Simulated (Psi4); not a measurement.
# Si2H6 (Si(SiH3)H3) at TPSSh/aug-cc-pVDZ, part 2 of 2

Psi4 1.11. The steps go on from the part before.

**3. The doublet anion, same level**

File h6si2.xyz:

```xyz
8
H6Si2
Si    -0.003820     0.008720    -1.153760
Si     0.003300    -0.007010     1.151760
H      0.787910     1.093190     1.720490
H      0.570390    -1.241800     1.702990
H     -1.342970     0.113550     1.719020
H      1.349220    -0.009830    -1.716900
H     -0.663510     1.194270    -1.706010
H     -0.700510    -1.151100    -1.717600
```

File calc.py:

```python
import psi4

psi4.set_memory(1600000000)
psi4.set_num_threads(1)
psi4.set_output_file('psi4.out', False)

with open('h6si2.xyz') as f:
    atoms = ''.join(f.readlines()[2:])
geom = psi4.geometry('-1 2\n' + atoms + 'symmetry c1\nno_reorient\nno_com')

psi4.set_options({
    'reference': 'uks',
    'puream': True,
    'e_convergence': 1e-09,
    'd_convergence': 1e-08,
    'scf_type': 'pk',
    'dft_radial_points': 99,
    'dft_spherical_points': 590,
    'maxiter': 200,
})

result, w = psi4.energy("tpssh/aug-cc-pVDZ", return_wfn=True)
psi4.oeprop(w, "DIPOLE", "MULLIKEN_CHARGES", "WIBERG_LOWDIN_INDICES")
print(f'tpssh/aug-cc-pVDZ energy: {result:.10f} Eh')
```

Command:

```console
$ python calc.py
```

psi4.out:

```text
Psi4 1.11 release

   => Loading Basis Set <=

    Name: AUG-CC-PVDZ
    Role: ORBITAL
    Keyword: BASIS

         ---------------------------------------------------------
                                   SCF
                              UKS Reference
                        1 Threads,   1525 MiB Core
         ---------------------------------------------------------

  ==> Geometry <==

    Molecular point group: c1
    Full point group: C1

    Geometry (in Angstrom), charge = -1, multiplicity = 2:

       Center              X                  Y                   Z               Mass
    ------------   -----------------  -----------------  -----------------  -----------------
         SI          -0.003820000000     0.008720000000    -1.153760000000    27.976926534650
         SI           0.003300000000    -0.007010000000     1.151760000000    27.976926534650
         H            0.787910000000     1.093190000000     1.720490000000     1.007825032230
         H            0.570390000000    -1.241800000000     1.702990000000     1.007825032230
         H           -1.342970000000     0.113550000000     1.719020000000     1.007825032230
         H            1.349220000000    -0.009830000000    -1.716900000000     1.007825032230
         H           -0.663510000000     1.194270000000    -1.706010000000     1.007825032230
         H           -0.700510000000    -1.151100000000    -1.717600000000     1.007825032230

  Running in c1 symmetry.

  Rotational constants: A =      1.52035  B =      0.17261  C =      0.17260 [cm^-1]
  Rotational constants: A =  45579.05061  B =   5174.69294  C =   5174.53766 [MHz]
  Nuclear repulsion =   91.911215534472618

  Charge       = -1
  Multiplicity = 2
  Electrons    = 35
  Nalpha       = 18
  Nbeta        = 17

  ==> Algorithm <==

  SCF Algorithm Type is PK.
  DIIS enabled.
  MOM disabled.
  Fractional occupation disabled.
  Guess Type is SAD.
  Energy threshold   = 1.00e-09
  Density threshold  = 1.00e-08
  Integral threshold = 1.00e-12

  ==> Primary Basis <==

  Basis Set: AUG-CC-PVDZ
    Blend: AUG-CC-PVDZ
    Number of shells: 52
    Number of basis functions: 108
    Number of Cartesian functions: 112
    Spherical Harmonics?: true
    Max angular momentum: 2

  ==> DFT Potential <==

   => LibXC <=

    Version 7.1.2

   => Composite Functional: TPSSH <=

    TPSSh Hyb-GGA Exchange-Correlation Functional

    Deriv               =              1
    GGA                 =           TRUE
    Meta                =           TRUE

    Exchange Hybrid     =           TRUE
    MP2 Hybrid          =          FALSE

   => Exchange Functionals <=

    0.9000   Tao, Perdew, Staroverov & Scuseria

   => Exact (HF) Exchange <=

    0.1000               HF

   => Correlation Functionals <=

    1.0000   Tao, Perdew, Staroverov & Scuseria

   => LibXC Density Thresholds  <==

    XC_HYB_MGGA_XC_TPSSH:  1.00E-15

   => Molecular Quadrature <=

    Radial Scheme          =       TREUTLER
    Pruning Scheme         =           NONE
    Nuclear Scheme         =       TREUTLER

    Blocking Scheme        =         OCTREE
    BS radius alpha        =              1
    Pruning alpha          =              1
    Radial Points          =             99
    Spherical Points       =            590
    Total Points           =         449294
    Total Blocks           =           3263
    Max Points             =            256
    Max Functions          =            108
    Weights Tolerance      =       1.00E-15

  ==> Integral Setup <==

  Using in-core PK algorithm.
   Calculation information:
      Number of atoms:                   8
      Number of AO shells:              52
      Number of primitives:            148
      Number of atomic orbitals:       112
      Number of basis functions:       108

      Integral cutoff                 1.00e-12
      Number of threads:                 1

  Performing in-core PK
  Using 34650882 doubles for integral storage.
  We computed 948807 shell quartets total.
  Whereas there are 950131 unique shell quartets.

  ==> DiskJK: Disk-Based J/K Matrices <==

    J tasked:                  Yes
    K tasked:                  Yes
    wK tasked:                  No
    Memory [MiB]:             1037
    Schwarz Cutoff:          1E-12

  Cached 3.1% of DFT collocation blocks in 0.099 [GiB].

  Minimum eigenvalue in the overlap matrix is 2.2973622485E-04.
  Reciprocal condition number of the overlap matrix is 2.3939465542E-05.
    Using symmetric orthogonalization.

  ==> Pre-Iterations <==

  SCF Guess: Superposition of Atomic Densities via on-the-fly atomic UHF (no occupation information).

   -------------------------
    Irrep   Nso     Nmo
   -------------------------
     A        108     108
   -------------------------
    Total     108     108
   -------------------------

  ==> Iterations <==

                        Total Energy        Delta E     RMS |[F,P]|

   @UKS iter SAD:  -582.14343529011671   -5.82143e+02   0.00000e+00
   @UKS iter   1:  -582.37648877601214   -2.33053e-01   3.80882e-03 ADIIS/DIIS
   @UKS iter   2:  -582.33015951878701    4.63293e-02   4.74460e-03 ADIIS/DIIS
   @UKS iter   3:  -582.58930857803693   -2.59149e-01   5.01765e-04 ADIIS/DIIS
   @UKS iter   4:  -582.59266836299855   -3.35978e-03   1.83321e-04 ADIIS/DIIS
   @UKS iter   5:  -582.59307535247865   -4.06989e-04   3.21586e-05 DIIS
   @UKS iter   6:  -582.59308835786499   -1.30054e-05   1.69936e-05 DIIS
   @UKS iter   7:  -582.59309231753116   -3.95967e-06   1.20931e-05 DIIS
   @UKS iter   8:  -582.59309643748350   -4.11995e-06   1.31987e-06 DIIS
   @UKS iter   9:  -582.59309650085686   -6.33734e-08   3.14541e-07 DIIS
   @UKS iter  10:  -582.59309650306363   -2.20678e-09   1.91286e-07 DIIS
   @UKS iter  11:  -582.59309650363082   -5.67184e-10   2.65465e-08 DIIS
   @UKS iter  12:  -582.59309650364469   -1.38698e-11   8.75825e-09 DIIS
  Energy and wave function converged.

  ==> Post-Iterations <==

   Electrons on quadrature grid:
      Nalpha   =   18.0006776239 ; deviation = 6.776e-04
      Nbeta    =   17.0000000816 ; deviation = 8.156e-08
      Ntotal   =   35.0006777055 ; deviation = 6.777e-04

   @Spin Contamination Metric:   6.580267383E-05
   @S^2 Expected:                7.500000000E-01
   @S^2 Observed:                7.500658027E-01
   @S   Expected:                5.000000000E-01
   @S   Observed:                5.000000000E-01

    Orbital Energies [Eh]
    ---------------------

    Alpha Occupied:

       1A    -65.882804     2A    -65.882789     3A     -5.104672
       4A     -5.104597     5A     -3.452326     6A     -3.451924
       7A     -3.451923     8A     -3.451849     9A     -3.451848
      10A     -3.451590    11A     -0.445435    12A     -0.382913
      13A     -0.241350    14A     -0.241340    15A     -0.216703
      16A     -0.216674    17A     -0.183757    18A      0.056638

    Alpha Virtual:

      19A      0.072597    20A      0.101702    21A      0.102417
      22A      0.102481    23A      0.108507    24A      0.108538
      25A      0.110317    26A      0.110333    27A      0.121562
      28A      0.121569    29A      0.134950    30A      0.146089
      31A      0.161111    32A      0.161127    33A      0.184111
      34A      0.194784    35A      0.194839    36A      0.214897
      37A      0.241640    38A      0.241700    39A      0.263805
      40A      0.274634    41A      0.321398    42A      0.321435
      43A      0.329582    44A      0.364871    45A      0.364886
      46A      0.367534    47A      0.388641    48A      0.388724
      49A      0.408400    50A      0.408442    51A      0.419232
      52A      0.443599    53A      0.443704    54A      0.459109
      55A      0.471467    56A      0.525930    57A      0.526273
      58A      0.530837    59A      0.531296    60A      0.536793
      61A      0.561850    62A      0.573221    63A      0.573352
      64A      0.589765    65A      0.589878    66A      0.638291
      67A      0.646927    68A      0.647004    69A      0.680683
      70A      0.695803    71A      0.705572    72A      0.705609
      73A      0.723895    74A      0.762114    75A      0.762203
      76A      0.764430    77A      0.847915    78A      0.848132
      79A      0.907340    80A      0.931934    81A      0.931999
      82A      0.935044    83A      0.935076    84A      1.106594
      85A      1.239780    86A      1.297203    87A      1.309954
      88A      1.310241    89A      1.359867    90A      1.359957
      91A      1.658527    92A      1.691096    93A      1.784138
      94A      1.784291    95A      1.791007    96A      1.791092
      97A      1.919137    98A      1.934642    99A      2.007467
     100A      2.007587   101A      2.029214   102A      2.029288
     103A      2.074376   104A      2.124530   105A      2.171509
     106A      2.171602   107A      2.247718   108A      2.247771

    Beta Occupied:

       1A    -65.882632     2A    -65.882617     3A     -5.104388
       4A     -5.104311     5A     -3.452075     6A     -3.451674
       7A     -3.451672     8A     -3.451598     9A     -3.451596
      10A     -3.451331    11A     -0.444221    12A     -0.381759
      13A     -0.240487    14A     -0.240477    15A     -0.215934
      16A     -0.215906    17A     -0.183159

    Beta Virtual:

      18A      0.080751    19A      0.083035    20A      0.105049
      21A      0.105119    22A      0.108904    23A      0.115446
      24A      0.115457    25A      0.116928    26A      0.116950
      27A      0.128964    28A      0.128976    29A      0.140700
      30A      0.146945    31A      0.171608    32A      0.171625
      33A      0.190177    34A      0.201474    35A      0.201514
      36A      0.213772    37A      0.238529    38A      0.238589
      39A      0.256296    40A      0.264538    41A      0.317526
      42A      0.317550    43A      0.330415    44A      0.350605
      45A      0.367599    46A      0.367610    47A      0.386196
      48A      0.386272    49A      0.404738    50A      0.404760
      51A      0.417474    52A      0.433497    53A      0.433611
      54A      0.453556    55A      0.457436    56A      0.519728
      57A      0.520012    58A      0.526616    59A      0.527035
      60A      0.531611    61A      0.556207    62A      0.566202
      63A      0.566322    64A      0.588026    65A      0.588121
      66A      0.638169    67A      0.645900    68A      0.645976
      69A      0.680429    70A      0.694933    71A      0.704960
      72A      0.705001    73A      0.719087    74A      0.760805
      75A      0.761556    76A      0.761666    77A      0.843900
      78A      0.844116    79A      0.902360    80A      0.932109
      81A      0.932167    82A      0.935106    83A      0.935141
      84A      1.107101    85A      1.236472    86A      1.294717
      87A      1.311020    88A      1.311317    89A      1.357541
      90A      1.357625    91A      1.658865    92A      1.691245
      93A      1.784049    94A      1.784201    95A      1.790836
      96A      1.790919    97A      1.918026    98A      1.933218
      99A      2.007486   100A      2.007605   101A      2.029690
     102A      2.029764   103A      2.075380   104A      2.125135
     105A      2.172431   106A      2.172522   107A      2.248863
     108A      2.248912

    Final Occupation by Irrep:
              A
    DOCC [    17 ]
    SOCC [     1 ]
    NA   [    18 ]
    NB   [    17 ]

  @UKS Final Energy:  -582.59309650364469

   => Energetics <=

    Nuclear Repulsion Energy =             91.9112155344726176
    One-Electron Energy =                -992.6397467430078905
    Two-Electron Energy =                 358.0491218160747167
    DFT Exchange-Correlation Energy =     -39.9136871111841103
    Empirical Dispersion Energy =           0.0000000000000000
    VV10 Nonlocal Energy =                  0.0000000000000000
    Total Energy =                       -582.5930965036446878

  UHF NO Occupations:
  HONO-2 :   16  A 1.9999941
  HONO-1 :   17  A 1.9999875
  HONO-0 :   18  A 1.0000000
  LUNO+0 :   19  A 0.0000125
  LUNO+1 :   20  A 0.0000059
  LUNO+2 :   21  A 0.0000036
  LUNO+3 :   22  A 0.0000036

Computation Completed

Properties will be evaluated at   0.000000,   0.000000,   0.000000 [a0]

Properties computed using the SCF density matrix

 Multipole Moments:

 ------------------------------------------------------------------------------------
     Multipole            Electronic (a.u.)      Nuclear  (a.u.)        Total (a.u.)
 ------------------------------------------------------------------------------------

 L = 1.  Multiply by 2.5417464519 to convert [e a0] to [Debye]
 Dipole X            :          0.0129824           -0.0127557            0.0002267
 Dipole Y            :         -0.0419766            0.0419897            0.0000131
 Dipole Z            :          0.0642857           -0.0491518            0.0151340
 Magnitude           :                                                    0.0151357

 ------------------------------------------------------------------------------------

	total time  =         93 seconds =       1.55 minutes

Properties will be evaluated at   0.000000,   0.000000,   0.000000 [a0]
OEProp: No title given, name of density matrix used for the following properties is 'SCF alpha density'

 Multipole Moments:

 ------------------------------------------------------------------------------------
     Multipole            Electronic (a.u.)      Nuclear  (a.u.)        Total (a.u.)
 ------------------------------------------------------------------------------------

 L = 1.  Multiply by 2.5417464519 to convert [e a0] to [Debye]
 Dipole X            :          0.0129824           -0.0127557            0.0002267
 Dipole Y            :         -0.0419766            0.0419897            0.0000131
 Dipole Z            :          0.0642857           -0.0491518            0.0151340
 Magnitude           :                                                    0.0151357

 ------------------------------------------------------------------------------------
  Mulliken Charges: (a.u.)
   Center  Symbol    Alpha    Beta     Spin     Total
       1    SI     7.65466  7.26422  0.39043 -0.91888
       2    SI     7.66028  7.26171  0.39857 -0.92199
       3     H     0.44738  0.41274  0.03464  0.13988
       4     H     0.44768  0.41280  0.03489  0.13952
       5     H     0.44697  0.41253  0.03444  0.14050
       6     H     0.44772  0.41212  0.03560  0.14016
       7     H     0.44728  0.41173  0.03556  0.14099
       8     H     0.44804  0.41215  0.03588  0.13981

   Total alpha = 18.00000, Total beta = 17.00000, Total charge = -1.00000

  Wiberg Bond Indices using Orthogonal Lowdin Orbitals:

  Total Bond Index:
  Irrep: 1 Size: 8 x 8

                 1                   2                   3                   4                   5

    1     0.00000000000000     1.37745497429148     0.16962300529006     0.16976117071029     0.16968753846001
    2     1.37745497429148     0.00000000000000     1.02154881709432     1.02119461219465     1.02158070877001
    3     0.16962300529006     1.02154881709432     0.00000000000000     0.12837790074729     0.12840494547385
    4     0.16976117071029     1.02119461219465     0.12837790074729     0.00000000000000     0.12841566886199
    5     0.16968753846001     1.02158070877001     0.12840494547385     0.12841566886199     0.00000000000000
    6     1.02157033041231     0.17014589691351     0.00842949462185     0.00811437156507     0.01172126803392
    7     1.02228581821551     0.17010586834739     0.00812206583453     0.01171114797769     0.00843395610379
    8     1.02145968719026     0.17021013694617     0.01171903307206     0.00842913044383     0.00811962922464

                 6                   7                   8

    1     1.02157033041231     1.02228581821551     1.02145968719026
    2     0.17014589691351     0.17010586834739     0.17021013694617
    3     0.00842949462185     0.00812206583453     0.01171903307206
    4     0.00811437156507     0.01171114797769     0.00842913044383
    5     0.01172126803392     0.00843395610379     0.00811962922464
    6     0.00000000000000     0.12849082608414     0.12828859619385
    7     0.12849082608414     0.00000000000000     0.12844392073364
    8     0.12828859619385     0.12844392073364     0.00000000000000

  Alpha Contribution:
  Irrep: 1 Size: 8 x 8

                 1                   2                   3                   4                   5

    1     0.00000000000000     0.82937081843469     0.09891439259889     0.09894661772200     0.09890708842662
    2     0.82937081843469     0.00000000000000     0.52311691070662     0.52290246969873     0.52309729315555
    3     0.09891439259889     0.52311691070662     0.00000000000000     0.06577902185091     0.06579085609727
    4     0.09894661772200     0.52290246969873     0.06577902185091     0.00000000000000     0.06579335696663
    5     0.09890708842662     0.52309729315555     0.06579085609727     0.06579335696663     0.00000000000000
    6     0.52322929230675     0.09924137571162     0.00504811494773     0.00488640804486     0.00671660170186
    7     0.52367267719213     0.09931134852605     0.00489904566425     0.00671632818941     0.00505346010324
    8     0.52316928673751     0.09926992489193     0.00671719003414     0.00504357946137     0.00488947467137

                 6                   7                   8

    1     0.52322929230675     0.52367267719213     0.52316928673751
    2     0.09924137571162     0.09931134852605     0.09926992489193
    3     0.00504811494773     0.00489904566425     0.00671719003414
    4     0.00488640804486     0.00671632818941     0.00504357946137
    5     0.00671660170186     0.00505346010324     0.00488947467137
    6     0.00000000000000     0.06586205268981     0.06575049171384
    7     0.06586205268981     0.00000000000000     0.06583896008945
    8     0.06575049171384     0.06583896008945     0.00000000000000

  Beta Contribution:
  Irrep: 1 Size: 8 x 8

                 1                   2                   3                   4                   5

    1     0.00000000000000     0.54808415585678     0.07070861269117     0.07081455298829     0.07078045003339
    2     0.54808415585678     0.00000000000000     0.49843190638770     0.49829214249593     0.49848341561446
    3     0.07070861269117     0.49843190638770     0.00000000000000     0.06259887889638     0.06261408937659
    4     0.07081455298829     0.49829214249593     0.06259887889638     0.00000000000000     0.06262231189537
    5     0.07078045003339     0.49848341561446     0.06261408937659     0.06262231189537     0.00000000000000
    6     0.49834103810557     0.07090452120188     0.00338137967412     0.00322796352021     0.00500466633206
    7     0.49861314102337     0.07079451982134     0.00322302017028     0.00499481978828     0.00338049600055
    8     0.49829040045275     0.07094021205424     0.00500184303792     0.00338555098246     0.00323015455326

                 6                   7                   8

    1     0.49834103810557     0.49861314102337     0.49829040045275
    2     0.07090452120188     0.07079451982134     0.07094021205424
    3     0.00338137967412     0.00322302017028     0.00500184303792
    4     0.00322796352021     0.00499481978828     0.00338555098246
    5     0.00500466633206     0.00338049600055     0.00323015455326
    6     0.00000000000000     0.06262877339433     0.06253810448000
    7     0.06262877339433     0.00000000000000     0.06260496064418
    8     0.06253810448000     0.06260496064418     0.00000000000000

  Atomic Valences:

 #  #
 Irrep: 1
      1:    4.951842524569903
      2:    4.952241014557528
      3:    1.476225262133967
      4:    1.476004002500809
      5:    1.476363714928203
      6:    1.476760783824637
      7:    1.477593603296681
      8:    1.476670133804445
```

Standard output:

```text
tpssh/aug-cc-pVDZ energy: -582.5930965036 Eh
```

Run time: 95 s. Hardware: 1 thread of Intel Xeon Platinum 8488C (Sapphire Rapids), shared host; peak memory 0.68 GiB.

**4. What came out**

What follows sums up all 2 parts.

Level: TPSSh/aug-cc-pVDZ.

| quantity | value |
| --- | --- |
| singlet Si2H6: total energy | -582.61668 Eh |
| singlet Si2H6: dipole moment | 0.01 D |
| singlet Si2H6: HOMO energy | -8.14 eV |
| singlet Si2H6: LUMO energy | -0.18 eV |
| singlet Si2H6: HOMO–LUMO gap | 7.96 eV |
| doublet anion: total energy | -582.59310 Eh |
| doublet anion: HOMO energy (highest over α and β) | 1.54 eV |
| doublet anion: LUMO energy (lowest over α and β) | 1.98 eV |
| doublet anion: ⟨S²⟩ | 0.750 |
| vertical electron affinity (to the doublet anion) | -0.642 eV |

In words: The anion lies 0.64 eV (61.9 kJ/mol) above the neutral: the electron isn't bound at this level, and such a value depends on the basis. The HOMO (doublet anion) lies at positive energy, 1.54 eV; only total energies tell whether the electron is bound.
